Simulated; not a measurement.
**Molecular dynamics of C2H7Si**

Input:

```yaml
crystal:
  periodic: [false, false, false]
  atoms:
    - { symbol: H, position_ang: [0.0098, 0.0879, 0.3794] }
    - { symbol: C, position_ang: [0.398, 1.2041, -0.3542] }
    - { symbol: C, position_ang: [0.35, 1.1669, -1.6597] }
    - { symbol: Si, position_ang: [-0.4634, -1.4633, 1.3192] }
    - { symbol: H, position_ang: [0.7192, 2.0305, 0.2529] }
    - { symbol: H, position_ang: [0.0107, 0.2937, -2.1974] }
    - { symbol: H, position_ang: [0.6397, 2.0091, -2.2793] }
    - { symbol: H, position_ang: [-0.231, -1.1313, 2.7151] }
    - { symbol: H, position_ang: [-1.8642, -1.7059, 1.0084] }
    - { symbol: H, position_ang: [0.4313, -2.4917, 0.8155] }
magnetization:
  spin_polarized: true
  initial_magnetization: 1
basis:
  gaussian: { orbitals: "6-31G" }
hamiltonian:
  xc: pbe
md:
  timestep: 0.5
  n_steps: 150
  ensemble: nve
  temperature: 600.0
  initial_velocities: maxwell_boltzmann
  seed: 635972
```

Run as:

```bash
$ dft run input.yaml --threads 1 --pin off --max-ram 2048MiB --backend cpu --events-out ev --progress --plain --runs-dir out
```

It starts from a rough guess of a transition structure, not a stationary point.

Output, in part (one step line in 2, the closing report, with atoms numbered from 0):

```
md step     0: t =     0.00 fs  T =   600.0 K  F+E_penalty+E_count = -10053.15875292 eV  E_kin = 0.620448 eV  conserved = -10052.53830493 eV  (27 SCF iters)
md step     2: t =     1.00 fs  T =   633.8 K  F+E_penalty+E_count = -10053.19365145 eV  E_kin = 0.655443 eV  conserved = -10052.53820815 eV  (27 SCF iters)
md step     4: t =     2.00 fs  T =   710.7 K  F+E_penalty+E_count = -10053.27344057 eV  E_kin = 0.734957 eV  conserved = -10052.53848352 eV  (27 SCF iters)
md step     6: t =     3.00 fs  T =   814.2 K  F+E_penalty+E_count = -10053.38102805 eV  E_kin = 0.841974 eV  conserved = -10052.53905370 eV  (29 SCF iters)
md step     8: t =     4.00 fs  T =   911.1 K  F+E_penalty+E_count = -10053.48233321 eV  E_kin = 0.942124 eV  conserved = -10052.54020886 eV  (29 SCF iters)
md step    10: t =     5.00 fs  T =   935.6 K  F+E_penalty+E_count = -10053.51047003 eV  E_kin = 0.967446 eV  conserved = -10052.54302409 eV  (29 SCF iters)
md step    12: t =     6.00 fs  T =   765.2 K  F+E_penalty+E_count = -10053.33543696 eV  E_kin = 0.791230 eV  conserved = -10052.54420685 eV  (28 SCF iters)
md step    14: t =     7.00 fs  T =   440.6 K  F+E_penalty+E_count = -10052.99090439 eV  E_kin = 0.455593 eV  conserved = -10052.53531120 eV  (28 SCF iters)
md step    16: t =     8.00 fs  T =   416.2 K  F+E_penalty+E_count = -10052.96478722 eV  E_kin = 0.430356 eV  conserved = -10052.53443133 eV  (27 SCF iters)
md step    18: t =     9.00 fs  T =   725.5 K  F+E_penalty+E_count = -10053.29445538 eV  E_kin = 0.750266 eV  conserved = -10052.54418939 eV  (28 SCF iters)
md step    20: t =    10.00 fs  T =   888.2 K  F+E_penalty+E_count = -10053.46211278 eV  E_kin = 0.918438 eV  conserved = -10052.54367502 eV  (28 SCF iters)
md step    22: t =    11.00 fs  T =   832.8 K  F+E_penalty+E_count = -10053.40124780 eV  E_kin = 0.861214 eV  conserved = -10052.54003356 eV  (29 SCF iters)
md step    24: t =    12.00 fs  T =   727.7 K  F+E_penalty+E_count = -10053.29080639 eV  E_kin = 0.752510 eV  conserved = -10052.53829677 eV  (28 SCF iters)
md step    26: t =    13.00 fs  T =   675.7 K  F+E_penalty+E_count = -10053.23689396 eV  E_kin = 0.698773 eV  conserved = -10052.53812056 eV  (26 SCF iters)
md step    28: t =    14.00 fs  T =   697.7 K  F+E_penalty+E_count = -10053.25965160 eV  E_kin = 0.721508 eV  conserved = -10052.53814403 eV  (28 SCF iters)
md step    30: t =    15.00 fs  T =   796.2 K  F+E_penalty+E_count = -10053.36152622 eV  E_kin = 0.823318 eV  conserved = -10052.53820805 eV  (27 SCF iters)
md step    32: t =    16.00 fs  T =   961.4 K  F+E_penalty+E_count = -10053.53411585 eV  E_kin = 0.994158 eV  conserved = -10052.53995759 eV  (27 SCF iters)
md step    34: t =    17.00 fs  T =  1093.4 K  F+E_penalty+E_count = -10053.67489528 eV  E_kin = 1.130655 eV  conserved = -10052.54423997 eV  (28 SCF iters)
md step    36: t =    18.00 fs  T =  1012.1 K  F+E_penalty+E_count = -10053.59027796 eV  E_kin = 1.046600 eV  conserved = -10052.54367779 eV  (27 SCF iters)
md step    38: t =    19.00 fs  T =   849.9 K  F+E_penalty+E_count = -10053.41296764 eV  E_kin = 0.878896 eV  conserved = -10052.53407124 eV  (27 SCF iters)
md step    40: t =    20.00 fs  T =  1024.8 K  F+E_penalty+E_count = -10053.60080648 eV  E_kin = 1.059771 eV  conserved = -10052.54103534 eV  (26 SCF iters)
md step    42: t =    21.00 fs  T =  1237.3 K  F+E_penalty+E_count = -10053.82618014 eV  E_kin = 1.279417 eV  conserved = -10052.54676345 eV  (29 SCF iters)
md step    44: t =    22.00 fs  T =  1136.2 K  F+E_penalty+E_count = -10053.71695092 eV  E_kin = 1.174947 eV  conserved = -10052.54200408 eV  (26 SCF iters)
md step    46: t =    23.00 fs  T =   888.7 K  F+E_penalty+E_count = -10053.45740517 eV  E_kin = 0.918937 eV  conserved = -10052.53846825 eV  (27 SCF iters)
md step    48: t =    24.00 fs  T =   686.9 K  F+E_penalty+E_count = -10053.24801667 eV  E_kin = 0.710355 eV  conserved = -10052.53766169 eV  (28 SCF iters)
md step    50: t =    25.00 fs  T =   591.2 K  F+E_penalty+E_count = -10053.14881156 eV  E_kin = 0.611369 eV  conserved = -10052.53744285 eV  (27 SCF iters)
md step    52: t =    26.00 fs  T =   616.7 K  F+E_penalty+E_count = -10053.17507570 eV  E_kin = 0.637691 eV  conserved = -10052.53738481 eV  (29 SCF iters)
md step    54: t =    27.00 fs  T =   760.1 K  F+E_penalty+E_count = -10053.32459829 eV  E_kin = 0.785997 eV  conserved = -10052.53860115 eV  (29 SCF iters)
md step    56: t =    28.00 fs  T =   944.6 K  F+E_penalty+E_count = -10053.51900066 eV  E_kin = 0.976781 eV  conserved = -10052.54221965 eV  (28 SCF iters)
md step    58: t =    29.00 fs  T =   983.8 K  F+E_penalty+E_count = -10053.56264852 eV  E_kin = 1.017288 eV  conserved = -10052.54536074 eV  (28 SCF iters)
md step    60: t =    30.00 fs  T =   792.4 K  F+E_penalty+E_count = -10053.35793354 eV  E_kin = 0.819436 eV  conserved = -10052.53849766 eV  (27 SCF iters)
md step    62: t =    31.00 fs  T =   740.8 K  F+E_penalty+E_count = -10053.30079341 eV  E_kin = 0.766011 eV  conserved = -10052.53478225 eV  (26 SCF iters)
md step    64: t =    32.00 fs  T =   985.9 K  F+E_penalty+E_count = -10053.56330813 eV  E_kin = 1.019506 eV  conserved = -10052.54380242 eV  (29 SCF iters)
md step    66: t =    33.00 fs  T =  1121.6 K  F+E_penalty+E_count = -10053.70361277 eV  E_kin = 1.159861 eV  conserved = -10052.54375127 eV  (26 SCF iters)
md step    68: t =    34.00 fs  T =  1060.3 K  F+E_penalty+E_count = -10053.63731175 eV  E_kin = 1.096425 eV  conserved = -10052.54088683 eV  (26 SCF iters)
md step    70: t =    35.00 fs  T =   927.9 K  F+E_penalty+E_count = -10053.49904189 eV  E_kin = 0.959488 eV  conserved = -10052.53955419 eV  (26 SCF iters)
md step    72: t =    36.00 fs  T =   807.3 K  F+E_penalty+E_count = -10053.37315868 eV  E_kin = 0.834828 eV  conserved = -10052.53833095 eV  (27 SCF iters)
md step    74: t =    37.00 fs  T =   770.1 K  F+E_penalty+E_count = -10053.33365613 eV  E_kin = 0.796366 eV  conserved = -10052.53729054 eV  (27 SCF iters)
md step    76: t =    38.00 fs  T =   871.9 K  F+E_penalty+E_count = -10053.43922529 eV  E_kin = 0.901580 eV  conserved = -10052.53764576 eV  (29 SCF iters)
md step    78: t =    39.00 fs  T =  1084.8 K  F+E_penalty+E_count = -10053.66230141 eV  E_kin = 1.121751 eV  conserved = -10052.54055048 eV  (29 SCF iters)
md step    80: t =    40.00 fs  T =  1242.7 K  F+E_penalty+E_count = -10053.83021123 eV  E_kin = 1.285083 eV  conserved = -10052.54512873 eV  (30 SCF iters)
md step    82: t =    41.00 fs  T =  1135.4 K  F+E_penalty+E_count = -10053.71784553 eV  E_kin = 1.174102 eV  conserved = -10052.54374352 eV  (29 SCF iters)
md step    84: t =    42.00 fs  T =   892.4 K  F+E_penalty+E_count = -10053.45802000 eV  E_kin = 0.922840 eV  conserved = -10052.53517975 eV  (30 SCF iters)
md step    86: t =    43.00 fs  T =   899.3 K  F+E_penalty+E_count = -10053.46899454 eV  E_kin = 0.929997 eV  conserved = -10052.53899738 eV  (30 SCF iters)
md step    88: t =    44.00 fs  T =  1014.6 K  F+E_penalty+E_count = -10053.59258555 eV  E_kin = 1.049153 eV  conserved = -10052.54343244 eV  (30 SCF iters)
md step    90: t =    45.00 fs  T =   975.3 K  F+E_penalty+E_count = -10053.55063216 eV  E_kin = 1.008544 eV  conserved = -10052.54208818 eV  (30 SCF iters)
md step    92: t =    46.00 fs  T =   803.9 K  F+E_penalty+E_count = -10053.37099397 eV  E_kin = 0.831252 eV  conserved = -10052.53974222 eV  (30 SCF iters)
md step    94: t =    47.00 fs  T =   625.2 K  F+E_penalty+E_count = -10053.18408369 eV  E_kin = 0.646540 eV  conserved = -10052.53754401 eV  (30 SCF iters)
md step    96: t =    48.00 fs  T =   565.8 K  F+E_penalty+E_count = -10053.12137661 eV  E_kin = 0.585042 eV  conserved = -10052.53633414 eV  (30 SCF iters)
md step    98: t =    49.00 fs  T =   694.7 K  F+E_penalty+E_count = -10053.25530058 eV  E_kin = 0.718383 eV  conserved = -10052.53691768 eV  (29 SCF iters)
md step   100: t =    50.00 fs  T =   973.7 K  F+E_penalty+E_count = -10053.54666131 eV  E_kin = 1.006898 eV  conserved = -10052.53976334 eV  (28 SCF iters)
md step   102: t =    51.00 fs  T =  1236.1 K  F+E_penalty+E_count = -10053.82232170 eV  E_kin = 1.278258 eV  conserved = -10052.54406402 eV  (29 SCF iters)
md step   104: t =    52.00 fs  T =  1263.5 K  F+E_penalty+E_count = -10053.85125544 eV  E_kin = 1.306513 eV  conserved = -10052.54474207 eV  (28 SCF iters)
md step   106: t =    53.00 fs  T =  1065.2 K  F+E_penalty+E_count = -10053.63953042 eV  E_kin = 1.101453 eV  conserved = -10052.53807714 eV  (28 SCF iters)
md step   108: t =    54.00 fs  T =   966.7 K  F+E_penalty+E_count = -10053.53670383 eV  E_kin = 0.999603 eV  conserved = -10052.53710100 eV  (28 SCF iters)
md step   110: t =    55.00 fs  T =  1032.0 K  F+E_penalty+E_count = -10053.60875924 eV  E_kin = 1.067208 eV  conserved = -10052.54155166 eV  (26 SCF iters)
md step   112: t =    56.00 fs  T =  1037.8 K  F+E_penalty+E_count = -10053.61520374 eV  E_kin = 1.073167 eV  conserved = -10052.54203648 eV  (26 SCF iters)
md step   114: t =    57.00 fs  T =   922.7 K  F+E_penalty+E_count = -10053.49398278 eV  E_kin = 0.954117 eV  conserved = -10052.53986577 eV  (27 SCF iters)
md step   116: t =    58.00 fs  T =   791.2 K  F+E_penalty+E_count = -10053.35593972 eV  E_kin = 0.818162 eV  conserved = -10052.53777752 eV  (29 SCF iters)
md step   118: t =    59.00 fs  T =   760.6 K  F+E_penalty+E_count = -10053.32366257 eV  E_kin = 0.786536 eV  conserved = -10052.53712686 eV  (29 SCF iters)
md step   120: t =    60.00 fs  T =   869.9 K  F+E_penalty+E_count = -10053.43779699 eV  E_kin = 0.899584 eV  conserved = -10052.53821263 eV  (29 SCF iters)
md step   122: t =    61.00 fs  T =  1054.0 K  F+E_penalty+E_count = -10053.63088101 eV  E_kin = 1.089882 eV  conserved = -10052.54099862 eV  (29 SCF iters)
md step   124: t =    62.00 fs  T =  1154.8 K  F+E_penalty+E_count = -10053.73833441 eV  E_kin = 1.194192 eV  conserved = -10052.54414255 eV  (28 SCF iters)
md step   126: t =    63.00 fs  T =  1029.5 K  F+E_penalty+E_count = -10053.60717205 eV  E_kin = 1.064595 eV  conserved = -10052.54257694 eV  (30 SCF iters)
md step   128: t =    64.00 fs  T =   799.6 K  F+E_penalty+E_count = -10053.36355879 eV  E_kin = 0.826813 eV  conserved = -10052.53674606 eV  (28 SCF iters)
md step   130: t =    65.00 fs  T =   749.8 K  F+E_penalty+E_count = -10053.31363485 eV  E_kin = 0.775377 eV  conserved = -10052.53825803 eV  (28 SCF iters)
md step   132: t =    66.00 fs  T =   840.7 K  F+E_penalty+E_count = -10053.41043093 eV  E_kin = 0.869383 eV  conserved = -10052.54104773 eV  (29 SCF iters)
md step   134: t =    67.00 fs  T =   905.6 K  F+E_penalty+E_count = -10053.47818758 eV  E_kin = 0.936452 eV  conserved = -10052.54173583 eV  (28 SCF iters)
md step   136: t =    68.00 fs  T =   878.0 K  F+E_penalty+E_count = -10053.44898936 eV  E_kin = 0.907910 eV  conserved = -10052.54107927 eV  (29 SCF iters)
md step   138: t =    69.00 fs  T =   784.2 K  F+E_penalty+E_count = -10053.35004457 eV  E_kin = 0.810894 eV  conserved = -10052.53915059 eV  (29 SCF iters)
md step   140: t =    70.00 fs  T =   723.9 K  F+E_penalty+E_count = -10053.28624474 eV  E_kin = 0.748596 eV  conserved = -10052.53764865 eV  (29 SCF iters)
md step   142: t =    71.00 fs  T =   780.3 K  F+E_penalty+E_count = -10053.34454004 eV  E_kin = 0.806855 eV  conserved = -10052.53768509 eV  (30 SCF iters)
md step   144: t =    72.00 fs  T =   948.6 K  F+E_penalty+E_count = -10053.52051547 eV  E_kin = 0.980916 eV  conserved = -10052.53959949 eV  (28 SCF iters)
md step   146: t =    73.00 fs  T =  1120.1 K  F+E_penalty+E_count = -10053.70068105 eV  E_kin = 1.158273 eV  conserved = -10052.54240837 eV  (28 SCF iters)
md step   148: t =    74.00 fs  T =  1157.4 K  F+E_penalty+E_count = -10053.73916481 eV  E_kin = 1.196809 eV  conserved = -10052.54235611 eV  (30 SCF iters)
md step   150: t =    75.00 fs  T =  1083.8 K  F+E_penalty+E_count = -10053.65981470 eV  E_kin = 1.120704 eV  conserved = -10052.53911056 eV  (29 SCF iters)
Total energy: -10053.65985179 eV, -369.4651849378 hartree
Atom 0 at     1.625252     2.373241    -0.570797 Å, force     4.237996     1.773596     0.589368 eV/Å
Atom 1 at     0.753011     1.917799    -0.729387 Å, force    -2.275338    -0.394693     0.801833 eV/Å
Atom 2 at     0.472609     1.312473    -1.856308 Å, force    -2.730716    -0.977786    -1.045409 eV/Å
Atom 3 at    -0.685903    -1.857762     1.580949 Å, force     0.483989    -0.485711    -0.052997 eV/Å
Atom 4 at     0.089153     2.094389     0.105008 Å, force    -0.801364    -0.322099     0.123921 eV/Å
Atom 5 at     1.088312     1.196725    -2.716512 Å, force     1.054642     0.016084    -0.611388 eV/Å
Atom 6 at    -0.568686     0.957260    -2.037563 Å, force     0.510731    -0.112154     0.154678 eV/Å
Atom 7 at     0.285170    -1.658057     2.784017 Å, force    -0.448421    -0.088339    -0.431476 eV/Å
Atom 8 at    -2.136062    -2.113022     2.004670 Å, force     0.248989     0.022826     0.004530 eV/Å
Atom 9 at    -0.159412    -3.006488     0.646237 Å, force    -0.280508     0.568276     0.466942 eV/Å
Dipole moment:    -0.003096     0.053418    -0.011396 e Å
```

All steps were run. The conserved energy stayed within 0.85 meV per atom of its start (net change -0.081 meV per atom), so the integration is sound. The kinetic energy rose, since the run started high on the potential surface and went downhill. It ends in pieces (C2H4 + H3Si), so much of that is their flight and rotation, not heat. A run of 0.075 ps of so small a system gives no equilibrium averages. Limits of this set-up: no polarisation functions.

The planned step would form H1–Si4 and break H1–C2. These pairs go: H1–Si4 1.87 → 5.28 Å, H1–C2 1.39 → 1.00 Å. In the last frame they stand as before the step (other bonds may differ from the relaxed reactants and products). It ends as C2H4 + H3Si. Pairs count as bonded within 1.25 times the sum of covalent radii (0.12 Å more for H–H).

Last frame:

```xyz
10
Properties=species:S:1:pos:R:3
H 1.625 2.373 -0.571
C 0.753 1.918 -0.729
C 0.473 1.312 -1.856
Si -0.686 -1.858 1.581
H 0.089 2.094 0.105
H 1.088 1.197 -2.716
H -0.569 0.957 -2.038
H 0.285 -1.658 2.784
H -2.136 -2.113 2.005
H -0.159 -3.006 0.646
```

Time of the run: 5.1 min on 1 thread of Intel(R) Xeon(R) CPU @ 2.80GHz (Skylake/Cascade Lake), on a shared host, peak memory 0.13 GiB.
